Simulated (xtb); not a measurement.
**GFN1-xTB run of C3H7NO (propionamide)**

What is the vertical singlet–triplet gap of C3H7NO (propionamide) at GFN1-xTB? 

The results are computed with xtb 6.7.1.

10 further runs of the same task are left out: 10 set aside as unsound or not needed.

## (1) The molecule

C3H7NO has 12 atoms, charge 0, and is taken as a singlet. SMILES: `CCC(N)=O`. Geometry: relaxed at GFN2-xTB. This is one conformer, not always the lowest.

Bond lengths: C1–C2 1.529 Å, C2–C3 1.518 Å, C3–N4 1.355 Å, C3–O5 1.209 Å, C1–H6 1.088 Å, C1–H7 1.087 Å, C1–H8 1.088 Å, C2–H9 1.092 Å, C2–H10 1.090 Å, N4–H11 1.004 Å, N4–H12 1.006 Å. Some angles: C1–C2–C3 110.1°, C2–C3–N4 114.0°, C2–C3–O5 123.9°, N4–C3–O5 122.1°, C1–C2–H9 110.2°, C1–C2–H10 109.6°, C3–C2–H9 109.9°, C3–C2–H10 108.1°, C2–C1–H6 110.2°, C2–C1–H7 110.0°.

## (2) Energy and gradient at GFN1-xTB

geom.xyz

```xyz
12

C     -0.67870     1.28495    -0.20877
C      0.26898     0.46317     0.66552
C      0.86095    -0.67977    -0.13986
N      0.03577    -1.74690    -0.26947
O      1.95831    -0.65071    -0.64652
H     -1.09236     2.11369     0.36113
H     -0.14160     1.68724    -1.06393
H     -1.50065     0.67376    -0.57579
H     -0.26414     0.07019     1.53332
H      1.08782     1.09478     1.00984
H     -0.87588    -1.77500     0.14946
H      0.34150    -2.53540    -0.81492
```

Run with:

```
$ xtb geom.xyz --grad --gfn 1 --json | tee xtb.out
```

What it wrote:

```text
* xtb version 6.7.1
[...]
          :  # basis functions                  34          :
[...]
          :  # electrons                        30          :
[...]
          :  Hamiltonian                  GFN1-xTB          :
[...]
          :  net charge                          0          :
          :  unpaired electrons                  0          :
[...]
   *** convergence criteria satisfied after 10 iterations ***
[...]
         ::                     SUMMARY                     ::
         :::::::::::::::::::::::::::::::::::::::::::::::::::::
         :: total energy             -18.041335995388 Eh    ::
         :: gradient norm              0.008480062739 Eh/a0 ::
         :: HOMO-LUMO gap              5.460762395876 eV    ::
         ::.................................................::
         :: SCC energy               -18.247094284141 Eh    ::
         :: -> electrostatic           0.071250523880 Eh    ::
         :: repulsion energy           0.209355506710 Eh    ::
         :: dispersion energy         -0.003597217956 Eh    ::
         :: halogen bond corr.         0.000000000000 Eh    ::
         :: add. restraining           0.000000000000 Eh    ::
         :: total charge              -0.000000000000 e     ::
         :::::::::::::::::::::::::::::::::::::::::::::::::::::
[...]
        15        2.0000           -0.4378936             -11.9157 (HOMO)
        16                         -0.2372143              -6.4549 (LUMO)
[...]
     #   Z sym  total        # sym  WBO       # sym  WBO       # sym  WBO
 ---------------------------------------------------------------------------
     1   6 C    3.995 --     2 C    1.001     8 H    0.988     6 H    0.987
                             7 H    0.987
     2   6 C    3.997 --     1 C    1.001    10 H    0.976     9 H    0.976
                             3 C    0.968
     3   6 C    3.889 --     5 O    1.669     4 N    1.218     2 C    0.968
     4   7 N    3.246 --     3 C    1.218    11 H    0.926    12 H    0.912
                             5 O    0.161
     5   8 O    1.936 --     3 C    1.669     4 N    0.161
     6   1 H    1.004 --     1 C    0.987
     7   1 H    1.002 --     1 C    0.987
     8   1 H    1.005 --     1 C    0.988
     9   1 H    1.004 --     2 C    0.976
    10   1 H    1.007 --     2 C    0.976
[...]
          | TOTAL ENERGY              -18.041335995388 Eh   |
          | GRADIENT NORM               0.008480062739 Eh/α |
          | HOMO-LUMO GAP               5.460762395876 eV   |
           -------------------------------------------------
[...]
```

Standard error:

```text
normal termination of xtb
```

Run time: 0.034 s. Hardware: 1 thread of Intel Xeon Platinum 8375C at 2.90GHz (Ice Lake), shared host.

## (3) The triplet

.CHRG

```
0
```

.UHF

```
2
```

coord

```
$coord
     -1.282557120784      2.428203583838     -0.394518123038  c
      0.508298533002      0.875264449143      1.257650530461  c
      1.626959706997     -1.284579127737     -0.264297095790  c
      0.067595503478     -3.301162567109     -0.509224498803  n
      3.700669567116     -1.229663686555     -1.221745734093  o
     -2.064261229496      3.994295212360      0.682436795386  h
     -0.267585219247      3.188421506514     -2.010536315773  h
     -2.835817508920      1.273221873728     -1.088085405298  h
     -0.499152258559      0.132639876687      2.897554861411  h
      2.055681872890      2.068834366718      1.908321029692  h
     -1.655173318037     -3.354263871211      0.282438466587  h
      0.645341471560     -4.791211616376     -1.539975613480  h
$end
```

Run with:

```
$ xtb --gfn1 --grad --json -- coord | tee run.log
```

What it wrote:

```text
* xtb version 6.7.1
[...]
[WARNING] Please study the warnings concerning your input carefully
-1- prog_main_parseArguments: The use of '--gfn1' is discouraged, please use '--gfn 1' next time
########################################################################
[...]
          :  # basis functions                  34          :
[...]
          :  # electrons                        30          :
[...]
          :  Hamiltonian                  GFN1-xTB          :
[...]
          :  net charge                          0          :
          :  unpaired electrons                  2          :
[...]
   *** convergence criteria satisfied after 19 iterations ***
[...]
         ::                     SUMMARY                     ::
         :::::::::::::::::::::::::::::::::::::::::::::::::::::
         :: total energy             -17.826363164644 Eh    ::
         :: gradient norm              0.187273158548 Eh/a0 ::
         :: HOMO-LUMO gap              2.027080911953 eV    ::
         ::.................................................::
         :: SCC energy               -18.032121453393 Eh    ::
         :: -> electrostatic           0.052903219121 Eh    ::
         :: repulsion energy           0.209355506705 Eh    ::
         :: dispersion energy         -0.003597217956 Eh    ::
         :: halogen bond corr.         0.000000000000 Eh    ::
         :: add. restraining           0.000000000000 Eh    ::
         :: total charge               0.000000000000 e     ::
         :::::::::::::::::::::::::::::::::::::::::::::::::::::
[...]
        16        1.0000           -0.2135805              -5.8118 (HOMO)
        17                         -0.1390867              -3.7847 (LUMO)
[...]
     #   Z sym  total        # sym  WBO       # sym  WBO       # sym  WBO
 ---------------------------------------------------------------------------
     1   6 c    3.987 --     2 c    0.998     8 h    0.984     7 h    0.981
                             6 h    0.952
     2   6 c    3.888 --     1 c    0.998    10 h    0.974     9 h    0.968
                             3 c    0.794     5 o    0.113
     3   6 c    3.389 --     5 o    1.472     4 n    1.014     2 c    0.794
     4   7 n    2.952 --     3 c    1.014    11 h    0.926    12 h    0.905
     5   8 o    1.746 --     3 c    1.472     2 c    0.113
     6   1 h    1.003 --     1 c    0.952
     7   1 h    1.023 --     1 c    0.981
     8   1 h    1.023 --     1 c    0.984
     9   1 h    1.008 --     2 c    0.968
    10   1 h    1.006 --     2 c    0.974
    11   1 h    0.956 --     4 n    0.926
[...]
          | TOTAL ENERGY              -17.826363164644 Eh   |
          | GRADIENT NORM               0.187273158548 Eh/α |
          | HOMO-LUMO GAP               2.027080911953 eV   |
           -------------------------------------------------
[...]
```

Standard error:

```text
normal termination of xtb
```

It took 0.042 s on 1 thread of Intel Xeon Platinum 8375C at 2.90GHz (Ice Lake), shared host.

## (4) Outcome

Level: GFN1-xTB.

| quantity | value |
| --- | --- |
| singlet: total energy | -18.04134 Eh |
| singlet: dipole moment | 5.06 D |
| singlet: HOMO energy | -11.92 eV |
| singlet: LUMO energy | -6.45 eV |
| singlet: HOMO–LUMO gap | 5.46 eV |
| singlet: dispersion energy | -9.44 kJ/mol |
| singlet: largest force on an atom | 0.295 eV/Å |
| triplet: total energy | -17.82636 Eh |
| triplet: dipole moment | 4.75 D |
| triplet: HOMO energy (partly filled) | -5.81 eV |
| triplet: LUMO energy | -3.78 eV |
| triplet: dispersion energy | -9.44 kJ/mol |
| triplet: largest force on an atom | 7.055 eV/Å |
| vertical energy of the triplet above the singlet | 5.850 eV |

What this shows: The method runs without spin polarisation, so open shells lack the exchange term that lowers high spin: such gaps come out too high and can have the wrong sign. The largest force (singlet) is 0.30 eV/Å: the shape isn't a stationary point for this species at this level. At this shape the triplet lies 5.85 eV (135 kcal/mol) above the singlet.
